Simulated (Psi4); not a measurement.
# HF/6-311G(d,p) (sweep point 6) run of C2H7Al (SMILES [CH3][AlH][CH3])

Aim: the vertical ionisation energy of C2H7Al at HF/6-311G** (sweep point 6), from 2 runs. 

The calculation is run with Psi4 1.11.

## Step 1: The system as given

The species is C2H7Al (10 atoms), meant as a singlet with charge 0. SMILES: `[CH3][AlH][CH3]`. Geometry: relaxed at PBE0-D4/def2-TZVP.

Bond lengths: C1–Al2 1.954 Å, Al2–C3 1.954 Å, C1–H4 1.095 Å, C1–H5 1.092 Å, C1–H6 1.096 Å, Al2–H7 1.595 Å, C3–H8 1.093 Å, C3–H9 1.095 Å, C3–H10 1.096 Å. Some angles: C1–Al2–C3 121.2°, C1–Al2–H7 120.2°, C3–Al2–H7 118.5°, Al2–C1–H4 111.1°, Al2–C1–H5 113.4°, Al2–C1–H6 110.4°, Al2–C3–H8 113.4°, Al2–C3–H9 111.0°, Al2–C3–H10 110.5°, H4–C1–H5 108.0°.

## Step 2: The energy at HF/6-311G(d,p) (sweep point 6)

job.inp

```
memory 1.6 GB

molecule m {
  0 1
  C     -1.219100     0.923600    -0.783300
  Al     0.496800     0.021800    -0.536400
  C      0.903900    -0.949000     1.109700
  H     -2.054000     0.233200    -0.621200
  H     -1.337000     1.368500    -1.773800
  H     -1.340300     1.723700    -0.043600
  H      1.605700     0.078800    -1.681200
  H      0.069000    -0.980000     1.814000
  H      1.201900    -1.980900     0.894300
  H      1.756300    -0.490900     1.624500
  symmetry c1
}

set basis 6-311G**
set puream true
set scf_type pk

energy("scf")
print_variables()
```

The run is started by

```bash
$ psi4 -n 1 job.inp job.out
```

job.out:

```text
[...]
  Running in c1 symmetry.
[...]
  Nuclear repulsion =   96.450436935966493
[...]
  Multiplicity = 1
[...]
  Nalpha       = 16
  Nbeta        = 16
[...]
    Number of basis functions: 104
[...]
   @RHF iter   1:  -321.59193465173416   -8.66787e-01   5.16555e-03 DIIS/ADIIS
[...]
   @RHF iter   7:  -321.75284262633181   -7.87886e-08   4.52993e-07 DIIS
[...]
    Orbital Energies [Eh]
    ---------------------
    Doubly Occupied:
       1A    -58.449638     2A    -11.187193     3A    -11.186775
       4A     -4.863436     5A     -3.179591     6A     -3.176891
       7A     -3.176760     8A     -0.921172     9A     -0.909739
      10A     -0.545528    11A     -0.537550    12A     -0.532765
      13A     -0.530687    14A     -0.527794    15A     -0.404974
      16A     -0.397401
[...]
  @RHF Final Energy:  -321.75284262633181
   => Energetics <=
    Nuclear Repulsion Energy =             96.4504369359664935
    One-Electron Energy =                -635.3508127314403282
    Two-Electron Energy =                 217.1475331691420081
    Total Energy =                       -321.7528426263318124
[...]
 Multipole Moments:
 ------------------------------------------------------------------------------------
     Multipole            Electronic (a.u.)      Nuclear  (a.u.)        Total (a.u.)
 ------------------------------------------------------------------------------------
 L = 1.  Multiply by 2.5417464519 to convert [e a0] to [Debye]
 Dipole X            :          1.3216147           -1.4775832           -0.1559685
 Dipole Y            :          0.0787998           -0.0876992           -0.0088994
 Dipole Z            :         -1.5431749            1.7012199            0.1580450
 Magnitude           :                                                    0.2222242
[...]
```

Run time: 6 s. Hardware: 1 thread of Intel Xeon Platinum 8259CL at 2.50GHz (Skylake/Cascade Lake), shared host; peak memory 0.41 GiB.

## Step 3: The doublet cation, same level

job.dat

```
memory 1.6 GB

molecule mol {
  1 2
  C     -1.219100     0.923600    -0.783300
  Al     0.496800     0.021800    -0.536400
  C      0.903900    -0.949000     1.109700
  H     -2.054000     0.233200    -0.621200
  H     -1.337000     1.368500    -1.773800
  H     -1.340300     1.723700    -0.043600
  H      1.605700     0.078800    -1.681200
  H      0.069000    -0.980000     1.814000
  H      1.201900    -1.980900     0.894300
  H      1.756300    -0.490900     1.624500
  symmetry c1
}

set {
  basis 6-311G**
  reference uhf
  puream true
  scf_type pk
  maxiter 100
}

e, wfn = energy('hf', return_wfn=True)
```

The run is started by

```bash
$ psi4 -i job.dat -o job.out -n 1
```

job.out:

```text
[...]
  Running in c1 symmetry.
[...]
  Nuclear repulsion =   96.450436935966493
[...]
  Multiplicity = 2
[...]
  Nalpha       = 16
  Nbeta        = 15
[...]
    Number of basis functions: 104
[...]
   @UHF iter   1:  -321.21906566284935   -4.93918e-01   4.83651e-03 DIIS/ADIIS
[...]
   @UHF iter  14:  -321.39056763332871   -6.16506e-08   6.35634e-07 DIIS
[...]
   @S^2 Observed:                7.888557999E-01
[...]
    Orbital Energies [Eh]
    ---------------------
    Alpha Occupied:
       1A    -58.721335     2A    -11.402826     3A    -11.402086
       4A     -5.133720     5A     -3.452445     6A     -3.447570
       7A     -3.444513     8A     -1.132374     9A     -1.118261
      10A     -0.904979    11A     -0.744240    12A     -0.736248
      13A     -0.732883    14A     -0.728529    15A     -0.693721
      16A     -0.624069
    Alpha Virtual:
      17A     -0.140184    18A     -0.068432    19A     -0.065572
      20A     -0.044048    21A      0.003682    22A      0.005890
      23A      0.060615    24A      0.073283    25A      0.075044
[...]
  @UHF Final Energy:  -321.39056763332871
   => Energetics <=
    Nuclear Repulsion Energy =             96.4504369359664935
    One-Electron Energy =                -627.8716047390449830
    Two-Electron Energy =                 210.0306001697497322
    Total Energy =                       -321.3905676333287147
  UHF NO Occupations:
  HONO-2 :   14  A 1.9950383
  HONO-1 :   15  A 1.9858013
[...]
 Multipole Moments:
 ------------------------------------------------------------------------------------
     Multipole            Electronic (a.u.)      Nuclear  (a.u.)        Total (a.u.)
 ------------------------------------------------------------------------------------
 L = 1.  Multiply by 2.5417464519 to convert [e a0] to [Debye]
 Dipole X            :          2.3426662           -1.4775832            0.8650830
 Dipole Y            :          0.1255275           -0.0876992            0.0378283
 Dipole Z            :         -2.5856049            1.7012199           -0.8843850
 Magnitude           :                                                    1.2377142
[...]
```

Wall time 6.9 s (1 thread of Intel Xeon Platinum 8259CL at 2.50GHz (Skylake/Cascade Lake), shared host); peak memory 0.41 GiB.

## Step 4: Results

Level: HF/6-311G** (sweep point 6).

| quantity | value |
| --- | --- |
| singlet C2H7Al: total energy | -321.75284 Eh |
| singlet C2H7Al: dipole moment | 0.56 D |
| singlet C2H7Al: HOMO energy | -10.81 eV |
| singlet C2H7Al: LUMO energy | 1.53 eV |
| singlet C2H7Al: HOMO–LUMO gap | 12.34 eV |
| doublet cation: total energy | -321.39057 Eh |
| doublet cation: HOMO energy (highest over α and β) | -15.42 eV |
| doublet cation: LUMO energy (lowest over α and β) | -8.77 eV |
| doublet cation: ⟨S²⟩ | 0.789 |
| vertical ionisation energy (to the doublet cation) | 9.858 eV |

In words: Removing an electron at fixed nuclei costs 9.86 eV (227 kcal/mol). The negative HOMO energy of the first species, 10.81 eV, lies 0.96 eV above that difference.
